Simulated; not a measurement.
**Nudged elastic band run: CH₄BF**

Input file:

```yaml
crystal:
  periodic: [false, false, false]
  atoms:
    - { symbol: B, position_ang: [0.261826, -0.018775, 0.37025] }
    - { symbol: H, position_ang: [-0.075901, -0.289485, 1.502434] }
    - { symbol: C, position_ang: [1.752069, 0.024956, -0.090672] }
    - { symbol: H, position_ang: [2.193192, -0.982374, 0.028937] }
    - { symbol: H, position_ang: [1.890324, 0.349987, -1.132914] }
    - { symbol: H, position_ang: [2.338532, 0.680127, 0.577774] }
    - { symbol: F, position_ang: [-0.721643, 0.235464, -0.48591] }
basis:
  gaussian: { orbitals: def2-SVP }
hamiltonian:
  xc: b3lyp
  dispersion: d4
neb:
  order_check: false
  images: 9
  f_tol: 0.03
  max_iterations: 60
  final_atoms:
    - { symbol: B, position_ang: [-1.5467297, -0.25509171, 0.14731542] }
    - { symbol: H, position_ang: [1.40395188, 0.30166335, 1.19974612] }
    - { symbol: C, position_ang: [2.0374991, 0.10369861, 0.32311304] }
    - { symbol: H, position_ang: [1.87708694, -0.92844378, -0.01930286] }
    - { symbol: H, position_ang: [1.77604481, 0.801764, -0.48465528] }
    - { symbol: H, position_ang: [3.09331513, 0.23866338, 0.5971859] }
    - { symbol: F, position_ang: [-1.00276915, -0.26235385, -0.99350334] }
  initial_path:
    images:
      - { positions_ang: [[0.261826, -0.018775, 0.37025], [-0.075901, -0.289485, 1.502434], [1.752069, 0.024956, -0.090672], [2.193192, -0.982374, 0.028937], [1.890324, 0.349987, -1.132914], [2.338532, 0.680127, 0.577774], [-0.721643, 0.235464, -0.48591]] }
      - { positions_ang: [[0.20937513, -0.01305006, 0.29715921], [0.07215518, -0.22943799, 1.44706039], [1.75969903, 0.01871539, -0.03505191], [2.17633419, -0.997211, 0.02755462], [1.84310979, 0.37943891, -1.06480616], [2.38432033, 0.64968513, 0.61674379], [-0.80659465, 0.19175962, -0.51876093]] }
      - { positions_ang: [[0.15692426, -0.00732511, 0.22406841], [0.22021136, -0.16939098, 1.39168678], [1.76732907, 0.01247477, 0.02056817], [2.15947637, -1.012048, 0.02617223], [1.79589557, 0.40889083, -0.99669832], [2.43010866, 0.61924327, 0.65571357], [-0.89154629, 0.14805523, -0.55161186]] }
      - { positions_ang: [[0.10447339, -0.00160017, 0.15097762], [0.36826754, -0.10934398, 1.33631318], [1.7749591, 0.00623416, 0.07618826], [2.14261856, -1.02688499, 0.02478985], [1.74868136, 0.43834274, -0.92859047], [2.47589699, 0.5888014, 0.69468336], [-0.97649794, 0.10435085, -0.58446279]] }
      - { positions_ang: [[0.05202251, 0.00412478, 0.07788682], [0.51632372, -0.04929697, 1.28093957], [1.78258913, -6.46e-06, 0.13180834], [2.12576075, -1.04172199, 0.02340747], [1.70146715, 0.46779465, -0.86048263], [2.52168532, 0.55835953, 0.73365314], [-1.06144958, 0.06064646, -0.61731372]] }
      - { positions_ang: [[-0.00042836, 0.00984972, 0.00479603], [0.6643799, 0.01075004, 1.22556596], [1.79021917, -0.00624707, 0.18742843], [2.10890294, -1.05655899, 0.02202509], [1.65425293, 0.49724656, -0.79237479], [2.56747365, 0.52791766, 0.77262293], [-1.14640123, 0.01694208, -0.65016465]] }
      - { positions_ang: [[-0.30968863, -0.04313856, 0.03329991], [0.8122943, 0.0689327, 1.22040199], [1.83967515, 0.01574206, 0.21456535], [2.06253974, -1.03093595, 0.0137595], [1.67861131, 0.55815005, -0.73083089], [2.67264195, 0.47006681, 0.73753552], [-1.11767481, -0.03891711, -0.71883238]] }
      - { positions_ang: [[-0.6189489, -0.09612685, 0.06180378], [0.96020869, 0.12711536, 1.21523802], [1.88913114, 0.0377312, 0.24170227], [2.01617654, -1.00531291, 0.00549391], [1.70296968, 0.61905354, -0.66928698], [2.77781024, 0.41221595, 0.70244812], [-1.0889484, -0.0947763, -0.78750012]] }
      - { positions_ang: [[-0.92820916, -0.14911513, 0.09030766], [1.10812309, 0.18529802, 1.21007405], [1.93858712, 0.05972033, 0.26883919], [1.96981334, -0.97968986, -0.00277168], [1.72732806, 0.67995703, -0.60774308], [2.88297854, 0.35436509, 0.66736071], [-1.06022198, -0.15063548, -0.85616786]] }
      - { positions_ang: [[-1.23746943, -0.20210342, 0.11881154], [1.25603749, 0.24348069, 1.20491009], [1.98804311, 0.08170947, 0.29597612], [1.92345014, -0.95406682, -0.01103727], [1.75168643, 0.74086052, -0.54619918], [2.98814684, 0.29651424, 0.63227331], [-1.03149557, -0.20649467, -0.9248356]] }
      - { positions_ang: [[-1.5467297, -0.25509171, 0.14731542], [1.40395188, 0.30166335, 1.19974612], [2.0374991, 0.10369861, 0.32311304], [1.87708694, -0.92844378, -0.01930286], [1.77604481, 0.801764, -0.48465528], [3.09331513, 0.23866338, 0.5971859], [-1.00276915, -0.26235385, -0.99350334]] }
```

Launched with:

```bash
$ dft run input.yaml --threads 1 --pin off --max-ram 2048MiB --backend cpu --events-out ev --progress --plain --runs-dir out
```

Output, in part (warnings, iteration lines, the closing report on the highest movable image, with atoms numbered from 0):

```
NEB end point (image 0): max|allowed force component| = 6.394e-3 eV/Å (the criterion of neb.relax_end_points is 1.000e-2)
NEB end point (image 10): max|allowed force component| = 9.445e-3 eV/Å (the criterion of neb.relax_end_points is 1.000e-2)
NEB iter   1: max|band force component| = 5.131e1 eV/Å  barrier→ = 8.8468 eV  barrier← = 6.4494 eV  Δτ_max = 0.1980 Å  (249 SCF iters)
NEB iter   2: max|band force component| = 5.080e0 eV/Å  barrier→ = 5.0442 eV  barrier← = 2.6467 eV  Δτ_max = 0.2000 Å  (262 SCF iters)
NEB iter   3: max|band force component| = 4.866e0 eV/Å  barrier→ = 4.8331 eV  barrier← = 2.4356 eV  Δτ_max = 0.1996 Å  (240 SCF iters)
NEB iter   4: max|band force component| = 4.179e0 eV/Å  barrier→ = 5.0817 eV  barrier← = 2.6842 eV  Δτ_max = 0.1987 Å  (247 SCF iters)
NEB iter   5: max|band force component| = 2.473e0 eV/Å  barrier→ = 4.6228 eV  barrier← = 2.2253 eV  Δτ_max = 0.2000 Å  (247 SCF iters)
NEB iter   6: max|band force component| = 1.200e0 eV/Å  barrier→ = 4.3465 eV  barrier← = 1.9491 eV  Δτ_max = 0.2000 Å  (246 SCF iters)
NEB iter   7: max|band force component| = 8.170e-1 eV/Å  barrier→ = 3.9909 eV  barrier← = 1.5934 eV  Δτ_max = 0.2000 Å  (239 SCF iters)
NEB iter   8: max|band force component| = 1.203e0 eV/Å  barrier→ = 4.5228 eV  barrier← = 2.1253 eV  Δτ_max = 0.1017 Å  (245 SCF iters)
NEB iter   9: max|band force component| = 1.400e0 eV/Å  barrier→ = 4.5403 eV  barrier← = 2.1429 eV  Δτ_max = 0.0502 Å  (232 SCF iters)
NEB iter  10: max|band force component| = 5.909e-1 eV/Å  barrier→ = 4.4838 eV  barrier← = 2.0863 eV  Δτ_max = 0.1009 Å  (226 SCF iters)
NEB iter  11: max|band force component| = 1.452e0 eV/Å  barrier→ = 4.3363 eV  barrier← = 1.9389 eV  CI = image 5  Δτ_max = 0.1015 Å  (230 SCF iters)
NEB iter  12: max|band force component| = 3.941e-1 eV/Å  barrier→ = 4.4775 eV  barrier← = 2.0801 eV  CI = image 5  Δτ_max = 0.0912 Å  (226 SCF iters)
NEB iter  13: max|band force component| = 2.957e-1 eV/Å  barrier→ = 4.4691 eV  barrier← = 2.0717 eV  CI = image 5  Δτ_max = 0.0260 Å  (226 SCF iters)
NEB iter  14: max|band force component| = 1.211e-1 eV/Å  barrier→ = 4.4667 eV  barrier← = 2.0692 eV  CI = image 5  Δτ_max = 0.0106 Å  (229 SCF iters)
NEB iter  15: max|band force component| = 4.510e-2 eV/Å  barrier→ = 4.4664 eV  barrier← = 2.0690 eV  CI = image 5  Δτ_max = 0.0182 Å  (209 SCF iters)
NEB iter  16: max|band force component| = 4.248e-2 eV/Å  barrier→ = 4.4663 eV  barrier← = 2.0689 eV  CI = image 5  Δτ_max = 0.0059 Å  (214 SCF iters)
NEB iter  17: max|band force component| = 5.471e-2 eV/Å  barrier→ = 4.4662 eV  barrier← = 2.0687 eV  CI = image 5  Δτ_max = 0.0029 Å  (195 SCF iters)
NEB iter  18: max|band force component| = 1.129e-2 eV/Å  barrier→ = 4.4662 eV  barrier← = 2.0687 eV  CI = image 5  Δτ_max = 0.0000 Å  (367 SCF iters)
Total energy: -4489.37135428 eV, -164.9813542648 hartree
Atom 0 at    -0.269207     0.048814     0.432695 Å, force    -0.001023    -0.000395    -0.000433 eV/Å
Atom 1 at     0.679780     0.326370     1.158690 Å, force     0.001202     0.001145    -0.001441 eV/Å
Atom 2 at     1.758696     0.021247     0.089204 Å, force    -0.001257    -0.003141     0.001495 eV/Å
Atom 3 at     1.838695    -1.037046    -0.203543 Å, force    -0.000380     0.000716    -0.000631 eV/Å
Atom 4 at     1.762403     0.695241    -0.781224 Å, force     0.000324     0.001455     0.000540 eV/Å
Atom 5 at     2.543462     0.295496     0.809030 Å, force     0.000503     0.000549    -0.000197 eV/Å
Atom 6 at    -0.675430    -0.350221    -0.734952 Å, force     0.000631    -0.000329     0.000667 eV/Å
Dipole moment:     0.272509    -0.011715    -0.070858 e Å
```

The run converged. Neighbouring images differ by up to 2.1 eV, so the band resolves the path poorly. A vibrational analysis at the climbing image gives one clearly imaginary mode, 1474i cm⁻¹: a first-order saddle point. The orbitals stay closed-shell, which can raise the energy where a bond breaks towards radicals; this wasn't checked here.

Final band (atoms are numbered from 1 in the order of the input):

| image | path coordinate (Å) | energy (kJ/mol) | B1–H2 (Å) | B1–C3 (Å) | H2–C3 (Å) |
| --- | --- | --- | --- | --- | --- |
| 0 | 0.00 | 0.0 | 1.21 | 1.56 | 2.45 |
| 1 | 0.44 | 0.4 | 1.21 | 1.56 | 2.45 |
| 2 | 0.87 | 1.3 | 1.21 | 1.56 | 2.46 |
| 3 | 1.31 | 41.9 | 1.18 | 1.55 | 2.18 |
| 4 | 1.74 | 246.6 | 1.15 | 1.70 | 1.82 |
| 5 | 2.18 | 430.9 | 1.23 | 2.06 | 1.55 |
| 6 | 2.58 | 333.1 | 1.51 | 2.32 | 1.22 |
| 7 | 2.99 | 259.2 | 1.92 | 2.70 | 1.11 |
| 8 | 3.39 | 237.7 | 2.35 | 3.08 | 1.10 |
| 9 | 3.79 | 231.9 | 2.80 | 3.43 | 1.10 |
| 10 | 4.20 | 231.3 | 3.18 | 3.61 | 1.10 |

Time of the run: 92 s on 1 thread of AMD EPYC 9R45 96-Core Processor (Zen 5) (shared host), peak memory 0.13 GiB.
